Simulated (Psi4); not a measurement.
# wB97X-V/6-311+G(d,p) run of H2S3

Aim: the vertical electron affinity of H2S3 at wB97X-V/6-311+G**, from 2 runs. 

The calculation is run with Psi4 1.11.

1 further run of the same task is left out (set aside as unsound or not needed).

## Step 1: Starting point

H2S3 has 5 atoms, charge 0, and is taken as a singlet. The coordinates come from a GFN2-xTB relaxation.

Bond lengths: S1–S2 2.051 Å, S2–S3 2.051 Å, S1–H4 1.338 Å, S3–H5 1.339 Å. Angles: S1–S2–S3 108.2°, S2–S1–H4 98.2°, S2–S3–H5 98.2°.

## Step 2: A single-point energy at wB97X-V/6-311+G(d,p)

job.json reads:

```json
{
  "schema_name": "qcschema_input",
  "schema_version": 1,
  "molecule": {
    "schema_name": "qcschema_molecule",
    "schema_version": 2,
    "symbols": ["S", "S", "S", "H", "H"],
    "geometry": [1.17890564, 0.26165148, 2.9214221, 0.33586102, 1.80117356, -0.53324292, -1.30513935, -0.95066452, -2.71317428, 3.50536637, -0.57260591, 2.38662961, -3.71499369, -0.5395546, -2.06165341],
    "molecular_charge": 0,
    "molecular_multiplicity": 1,
    "fix_symmetry": "c1",
    "fix_com": true,
    "fix_orientation": true
  },
  "driver": "energy",
  "model": {
    "method": "wb97x-v",
    "basis": "6-311+G**"
  },
  "keywords": {
    "puream": true,
    "e_convergence": 1e-09,
    "d_convergence": 1e-08,
    "scf_type": "pk",
    "dft_radial_points": 99,
    "dft_spherical_points": 590
  }
}
```

Launch:

```console
psi4 --qcschema job.json -n 1 --memory 1600MB
```

stdout:

```text
[...]
  Running in c1 symmetry.
[...]
  Nuclear repulsion =  196.741845758846210
[...]
  Multiplicity = 1
[...]
  Nalpha       = 25
  Nbeta        = 25
[...]
    Number of basis functions: 102
[...]
   @RKS iter   1: -1195.55308611605301   -1.66907e-01   5.18448e-03 ADIIS/DIIS
[...]
   @RKS iter  11: -1195.61055476482784   -2.29647e-11   8.89568e-09 DIIS
[...]
    Orbital Energies [Eh]
    ---------------------
    Doubly Occupied:
       1A    -88.912631     2A    -88.891741     3A    -88.891703
       4A     -8.094704     5A     -8.076507     6A     -8.076458
       7A     -6.053103     8A     -6.048250     9A     -6.039142
      10A     -6.034198    11A     -6.034175    12A     -6.029286
      13A     -6.029262    14A     -6.022256    15A     -6.022233
      16A     -0.983053    17A     -0.890350    18A     -0.762186
      19A     -0.583126    20A     -0.527665    21A     -0.501437
      22A     -0.476458    23A     -0.374448    24A     -0.372688
      25A     -0.365412
[...]
  @RKS Final Energy: -1195.61055476482784
   => Energetics <=
    Nuclear Repulsion Energy =            196.7418457588462104
    One-Electron Energy =               -2042.6491817302153322
    Two-Electron Energy =                 708.6487960161219917
    DFT Exchange-Correlation Energy =     -58.5572289621115729
    Empirical Dispersion Energy =           0.0000000000000000
    VV10 Nonlocal Energy =                  0.2052141525310708
    Total Energy =                      -1195.6105547648278389
[...]
 Multipole Moments:
 ------------------------------------------------------------------------------------
     Multipole            Electronic (a.u.)      Nuclear  (a.u.)        Total (a.u.)
 ------------------------------------------------------------------------------------
 L = 1.  Multiply by 2.5417464519 to convert [e a0] to [Debye]
 Dipole X            :         -3.1866061            3.1444096           -0.0421964
 Dipole Y            :        -16.9048674           16.6824078           -0.2224596
 Dipole Z            :          4.9399816           -4.8749454            0.0650362
 Magnitude           :                                                    0.2355812
[...]
```

The result, in JSON:

```text
{
 "driver": "energy",
 "model": {
  "method": "wb97x-v",
  "basis": "6-311+G**"
 },
 "success": true,
 "return_result": -1195.6105547648278,
 "properties": {
  "calcinfo_nbasis": 102,
  "calcinfo_nmo": 102,
  "calcinfo_nalpha": 25,
  "calcinfo_nbeta": 25,
  "calcinfo_natom": 5,
  "nuclear_repulsion_energy": 196.7418457588462,
  "return_energy": -1195.6105547648278,
  "scf_one_electron_energy": -2042.6491817302153,
  "scf_two_electron_energy": 708.648796016122,
  "scf_vv10_energy": 0.20521415253107084,
  "scf_xc_energy": -58.55722896211157,
  "scf_dipole_moment": [-0.04219644165597547, -0.22245958313110492, 0.06503619329944321],
  "scf_total_energy": -1195.6105547648278,
  "scf_iterations": 11
 }
}
```

Wall time 82 s (1 thread of Intel Xeon Platinum 8259CL at 2.50GHz (Skylake/Cascade Lake), shared host); peak memory 0.83 GiB.

## Step 3: The doublet anion, same level

calc.in reads:

```
memory 1600 MB

molecule {
  -1 2
  S
  S 1 R2
  S 2 R3 1 A3
  H 1 R4 2 A4 3 D4
  H 3 R5 2 A5 1 D5

  R2 = 2.050557
  R3 = 2.050696
  A3 = 108.15041
  R4 = 1.338139
  A4 = 98.20327
  D4 = 89.50641
  R5 = 1.338817
  A5 = 98.22719
  D5 = 89.85534
  units angstrom
  symmetry c1
  no_reorient
  no_com
}

set basis 6-311+G**
set reference uks
set puream true
set e_convergence 1e-09
set d_convergence 1e-08
set scf_type pk
set dft_radial_points 99
set dft_spherical_points 590
set maxiter 200

e, wfn = energy("wb97x-v", return_wfn=True)
print_variables()
```

Launch:

```console
psi4 calc.in calc.out -n 1
```

calc.out:

```text
[...]
  Running in c1 symmetry.
[...]
  Nuclear repulsion =  196.741878877336632
[...]
  Multiplicity = 2
[...]
  Nalpha       = 26
  Nbeta        = 25
[...]
    Number of basis functions: 102
[...]
   @UKS iter   1: -1195.47093656460129   -8.47565e-02   6.21553e-03 DIIS/ADIIS
[...]
   @UKS iter  16: -1195.59370944542979   -2.34195e-11   8.66823e-09 DIIS
[...]
   @S^2 Observed:                7.572558819E-01
[...]
    Orbital Energies [Eh]
    ---------------------
    Alpha Occupied:
       1A    -88.679108     2A    -88.679100     3A    -88.674733
       4A     -7.864582     5A     -7.864539     6A     -7.860989
       7A     -5.821666     8A     -5.821645     9A     -5.820190
      10A     -5.817919    11A     -5.817899    12A     -5.813407
      13A     -5.811336    14A     -5.811315    15A     -5.805790
      16A     -0.773457    17A     -0.688637    18A     -0.564546
      19A     -0.384117    20A     -0.330921    21A     -0.303926
      22A     -0.283677    23A     -0.178295    24A     -0.175320
      25A     -0.165958    26A      0.011927
    Alpha Virtual:
[...]
  @UKS Final Energy: -1195.59370944542979
   => Energetics <=
    Nuclear Repulsion Energy =            196.7418788773366316
    One-Electron Energy =               -2053.2682097925635389
    Two-Electron Energy =                 719.3942092554996179
    DFT Exchange-Correlation Energy =     -58.6686870118288581
    Empirical Dispersion Energy =           0.0000000000000000
    VV10 Nonlocal Energy =                  0.2070992261261994
    Total Energy =                      -1195.5937094454297949
[...]
 Multipole Moments:
 ------------------------------------------------------------------------------------
     Multipole            Electronic (a.u.)      Nuclear  (a.u.)        Total (a.u.)
 ------------------------------------------------------------------------------------
 L = 1.  Multiply by 2.5417464519 to convert [e a0] to [Debye]
 Dipole X            :         -0.0004273            0.0005835            0.0001562
 Dipole Y            :          0.6278956           -0.7743014           -0.1464059
 Dipole Z            :          0.4483310           -0.5550129           -0.1066818
 Magnitude           :                                                    0.1811511
[...]
```

It took 2.1 min on 1 thread of Intel Xeon Platinum 8259CL at 2.50GHz (Skylake/Cascade Lake), shared host; peak memory 0.83 GiB.

## Step 4: Summary of results

At wB97X-V/6-311+G**:

```
                                         quantity           value
                       singlet H2S3: total energy  -1195.61055 Eh
                      singlet H2S3: dipole moment          0.60 D
                        singlet H2S3: HOMO energy        -9.94 eV
                        singlet H2S3: LUMO energy         0.57 eV
                      singlet H2S3: HOMO–LUMO gap        10.51 eV
                      doublet anion: total energy  -1195.59371 Eh
doublet anion: HOMO energy (highest over α and β)         0.32 eV
 doublet anion: LUMO energy (lowest over α and β)         4.91 eV
                              doublet anion: ⟨S²⟩           0.757
vertical electron affinity (to the doublet anion)       -0.458 eV
```

What this shows: The anion lies 0.46 eV (44.2 kJ/mol) above the neutral: the electron isn't bound at this level, and such a value depends on the basis. The HOMO (doublet anion) lies at positive energy, 0.32 eV; only total energies tell whether the electron is bound.
